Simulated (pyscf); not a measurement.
## Routes from :HSi–PH₂ [singlet] + H₂O

Candidate steps break at most two bonds and form at most two. Each was searched with GFN2-xTB (tblite) first. Optimised with ωB97X-D3(BJ)/def2-SVP in PySCF. Energies: ωB97M-D3(BJ)/def2-TZVP, kcal/mol, from the separated reactants, singlet surface; ΔG‡ with ideal gas, 1 atm, RRHO with modes under 100 cm⁻¹ raised to 100, one conformer, R ln 2 for chiral ones without a mode under 150 cm⁻¹.

| products | type | ΔE‡ | ΔE | ΔG‡ 298 K | ΔG‡ 900 K | ν‡ (cm⁻¹) |
|---|---|---|---|---|---|---|
| HO–Si:–PH₂ [singlet] + H₂ | four-centre exchange | 7.6 | -26.3 | 17.6 | 40.1 | 1402i |
| HO–SiH₂–PH₂ | insertion | 11.0 | -67.7 | 20.1 | 41.9 | 1591i |
| HO–SiH=PH + H₂ | concerted two-bond exchange | 23.2 | -30.3 | 32.6 | 56.0 | 970i |

Row 1: On the reactant side the descent ends in an adduct with a O–Si contact, 16.1 kcal/mol under the separated species and 23.8 kcal/mol under the saddle at ωB97X-D3(BJ)/def2-TZVP. Row 2: On the reactant side the descent ends in an adduct with a O–Si contact, 16.1 kcal/mol under the separated species and 25.8 kcal/mol under the saddle at ωB97X-D3(BJ)/def2-TZVP. Row 3: On the reactant side the descent ends in an adduct with a O–Si contact, 15.2 kcal/mol under the separated species and 38.8 kcal/mol under the saddle at ωB97X-D3(BJ)/def2-TZVP. 

Candidates for which no direct saddle was found, with how the search ended (this doesn't prove that none exists):
- O=SiH–PH₂ + H₂: search ended without exactly one imaginary mode

Plain bond fissions and candidates not yet searched are not listed, and one of them may be faster. Each barrier is that of the saddle found; lower ones may exist.
